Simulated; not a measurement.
Breaking the C1–H2 bond in CH2 (SMILES [CH2]) (multiplicity 3 held, fragments rigid). Energies count from the point at 1.078 Å.
Geometry at that point (charge 0, multiplicity 3):
```xyz
3

C      0.000     0.103     0.000
H     -0.995    -0.313     0.000
H      0.997    -0.306     0.000
```

Unrestricted levels (U-) break spin symmetry where that is lower. Active spaces are followed from a long bond inwards. Full CI gives the lowest state of the spin. Curves can end on different states.

Frozen-core correlation.

Run with Gaussian orbitals.

| level | energy at R = 3.450 Å (kJ/mol) |
|---|---|
| U-HF/cc-pVDZ | 383.4 |
| U-MP2/cc-pVDZ | 467.5 |
| U-SCS-MP2/cc-pVDZ | 481.3 |
| U-CCSD(T)/cc-pVDZ | 480.7 |
| CASSCF(4,4)/cc-pVDZ | … |
| SC-NEVPT2 on CASSCF(4,4)/cc-pVDZ | 428.3 |
| FIC-MRCISD on CASSCF(4,4)/cc-pVDZ | 427.8 |
| FIC-MRCISD+Q on CASSCF(4,4)/cc-pVDZ | 429.8 |
| FCI/cc-pVDZ | 431.1 |

Task: Complete the blanks.

Result: 
- CASSCF(4,4)/cc-pVDZ, energy at R = 3.450 Å (kJ/mol): 393.9

Doubts at one or more of the structures used: a spin-contaminated determinant (U-HF/cc-pVDZ, U-MP2/cc-pVDZ, U-SCS-MP2/cc-pVDZ, U-CCSD(T)/cc-pVDZ).
